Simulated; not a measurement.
Results of PBE (PAW) for hcp Os.

Numerical settings: plane-wave cutoff 500 eV, 5×5×5 k mesh, Fermi–Dirac smearing 0.1 eV, cell of 36 sites, scalar-relativistic PAW data made under PBE.

What does this level give for the vacancy formation energy and vacancy formation energy before relaxation?


* **vacancy formation energy**: 3.10 eV
* **vacancy formation energy before relaxation**: 3.14 eV

Note: energies are extrapolated to zero smearing, and mesh and cell size move such values by some hundredths of an eV or more.

Spin–orbit coupling is not included.

Static lattice: no zero-point or thermal effects.

The result took very roughly 27 core-minutes.
